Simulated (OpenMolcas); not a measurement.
**triplet BH3O: a chain of runs**

Wanted: a single-point energy (ROHF/STO-3G), then the energy (FCI/STO-3G) of triplet BH3O. 

Program for the calculation: OpenMolcas 26.06.

2 further runs of the same task are left out: 2 set aside as unsound or not needed.

## 1. The molecule

The species is BH3O (5 atoms), meant as a triplet with charge 0. As SMILES of the parent species, `[H]B([H])O`. Geometry: relaxed at GFN2-xTB. That shape belongs to the parent species and isn't relaxed for this state.

Bond lengths: B1–O4 1.325 Å, B1–H2 1.172 Å, B1–H3 1.182 Å, O4–H5 0.958 Å. Angles: B1–O4–H5 117.9°, H2–B1–O4 115.8°, H3–B1–O4 122.8°, H2–B1–H3 121.4°.

## 2. A single-point energy at ROHF/STO-3G (run 1)

Input file step1.inp:

```
&GATEWAY
  BasLib=$CurrDir
  Coord
  5
  bohr
  B      0.51205909     0.57160436    -0.20503528
  H      2.65232510     0.73706878    -0.74759455
  H     -0.81808134     2.36472768    -0.15250090
  O     -0.30126014    -1.73609139     0.32973831
  H     -2.04506161    -1.93730943     0.77539242
  Basis=STO-3G
  Group=NoSym

&SEWARD

&SCF
  UHF
  Spin=3
  PrOrbitals=1 1

&RASSCF
  FileOrb=$Project.UnaOrb
  Spin=3
  Nactel=2 0 0
  Inactive=7
  Ras2=2
  OutOrbitals=Canonical
  OrbListing=Nothing
```

The basis set STO-3G is read from a file made from the Basis Set Exchange's data (not shown).

On the command line:

```console
$ export MOLCAS_MEM=1860
$ pymolcas step1.inp > step1.log
```

Standard output:

```text
--- Start Module: gateway ---
[...]
--- Stop Module: gateway /rc=_RC_ALL_IS_WELL_ ---
[...]
      Basis functions           13
[...]
--- Start Module: scf ---
[...]
       Convergence after  33 Iterations
[...]
::    Total SCF energy                                -99.7092614797
[...]
      Total spin, S                                     1.0026058870
[...]
--- Stop Module: scf /rc=_RC_ALL_IS_WELL_ ---
[...]
--- Start Module: rasscf ---
[...]
      Number of active orbitals                  2
[...]
      Spin quantum number                      1.0
[...]
      Active orbitals                            2
[...]
      Number of CSFs                             1
[...]
      Number of root(s) required                 1
[...]
      Convergence after 12 iterations
[...]
      printout of CI-coefficients larger than  0.05 for root  1
      energy=     -99.706447
      conf/sym  11     Coeff  Weight
             1  uu   1.00000 1.00000
      Natural orbitals and occupation numbers for root  1
      sym 1:   1.000000   1.000000
      ************************************************************************************************************************
      *                                                    Final results                                                     *
[...]
::    RASSCF root number  1 Total energy:    -99.70644702
[...]
      Total electronic charge=   16.000000
      Total            charge=   -0.000000
[...]
      Dipole Moment (debye):
      Origin of the operator (angstrom)=    0.0107   -0.3578    0.0510
                   X= -2.7955E+00               Y= -2.8266E+00               Z=  1.0864E+00           Total=  4.1213E+00
      Quadrupole Moment (debye*angstrom):
[...]
--- Stop Module: rasscf /rc=_RC_ALL_IS_WELL_ ---
[...]
```

Wall time 5.1 s (1 thread of AMD EPYC 7R43 (Zen 3), shared host); peak memory 0.37 GiB.

## 3. A single-point energy at FCI/STO-3G (run 2)

Input file step2.input:

```
>>> EXPORT MOLCAS_PRINT=2

&GATEWAY
  BasLib = $CurrDir
  Coord
  5
  bohr
  B      0.51205909     0.57160436    -0.20503528
  H      2.65232510     0.73706878    -0.74759455
  H     -0.81808134     2.36472768    -0.15250090
  O     -0.30126014    -1.73609139     0.32973831
  H     -2.04506161    -1.93730943     0.77539242
  Basis = STO-3G
  Group = NoSym

&SEWARD

&RASSCF
  FileOrb = $CurrDir/step1.RasOrb
  Spin = 3
  Nactel = 12 0 0
  Inactive = 2
  Ras2 = 11
  CIRoot = 3 3 1
  OrbListing = Nothing
  CIOnly
```

The basis set STO-3G is read from a file made from the Basis Set Exchange's data (not shown).

On the command line:

```console
$ export MOLCAS_MEM=1860
$ pymolcas step2.input > step2.log
```

Standard output:

```text
--- Start Module: gateway ---
[...]
--- Stop Module: gateway /rc=_RC_ALL_IS_WELL_ ---
--- Start Module: seward ---
[...]
      Basis functions           13
--- Stop Module: seward /rc=_RC_ALL_IS_WELL_ ---
[...]
--- Start Module: rasscf ---
[...]
      Number of active orbitals                 11
[...]
      Spin quantum number                      1.0
[...]
      Active orbitals                           11
[...]
      Number of CSFs                         98010
[...]
      Number of root(s) required                 3
[...]
      printout of CI-coefficients larger than  0.05 for root  1
      energy=     -99.803615
      conf/sym  11111111111     Coeff  Weight
             1  22222uu0000   0.92788 0.86096
             6  2222u2u0000  -0.21904 0.04798
            11  222u22u0000  -0.10945 0.01198
           270  222u2ud0u00  -0.07223 0.00522
           291  22u22u20000   0.05088 0.00259
           391  22u2u220000  -0.08657 0.00750
[...]
      Natural orbitals and occupation numbers for root  1
      sym 1:   1.992316   1.974993   1.987857   1.968614   1.958904   1.018277   1.010390   0.024317   0.030582   0.019894
               0.013856
      Natural orbitals and occupation numbers for root  2
      sym 1:   1.998001   1.974313   1.005875   1.975161   1.979002   1.989461   0.994398   0.025008   0.029268   0.010492
               0.019021
      Natural orbitals and occupation numbers for root  3
      sym 1:   1.993172   1.972183   1.979913   1.973383   1.025325   1.944348   1.016813   0.027151   0.032414   0.016692
               0.018606
[...]
::    RASSCF root number  1 Total energy:    -99.80361527
::    RASSCF root number  2 Total energy:    -99.79528223
::    RASSCF root number  3 Total energy:    -99.70850575
[...]
      Total electronic charge=   16.000000
      Total            charge=   -0.000000
[...]
      Dipole Moment (debye):
      Origin of the operator (angstrom)=    0.0107   -0.3578    0.0510
                   X= -4.3048E-01               Y= -1.0669E+00               Z=  2.5302E-01           Total=  1.1780E+00
      Quadrupole Moment (debye*angstrom):
[...]
--- Stop Module: rasscf /rc=_RC_ALL_IS_WELL_ ---
[...]
```

Run time: 16 s. Hardware: 1 thread of AMD EPYC 7R43 (Zen 3), shared host; peak memory 0.37 GiB.

The roots found:

```
excited state  energy (eV)
            1        0.227
            2        2.588
```

## 4. Summary of results

| quantity | value |
| --- | --- |
| run 1, ROHF/STO-3G: total energy | -99.70645 Eh |
| run 1, ROHF/STO-3G: dipole moment | 4.12 D |
| run 2, FCI/STO-3G: total energy | -99.80362 Eh |
| run 2, FCI/STO-3G: lowest excitation energy within this active space | 0.23 eV |

In words: Mulliken charges (run 1, ROHF/STO-3G) run from -0.10 on O4 to +0.33 on H5; they depend strongly on the basis. Excitation energies in a minimal basis are rough.
